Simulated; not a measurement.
A run for the program: FCI/6-31G on P2, a point of a bond scan (R = 3.779 Å).

Input:
```yaml
crystal:
  periodic: [false, false, false]
  atoms:
    - {symbol: P, position_ang: [-0.00000000, -0.00000000, -0.94474718]}
    - {symbol: P, position_ang: [0.00000000, 0.00000000, 2.83424154]}
basis:
  gaussian:
    orbitals: 6-31G
magnetization: {spin_polarized: false}
correlation: {method: fci, electrons: outside_noble_gas}
```

Give the final energy of this run.

-681.4130 hartree.

How many basis functions does it have, and what does it roughly cost on one machine?

26 functions; very roughly 40 core-seconds.
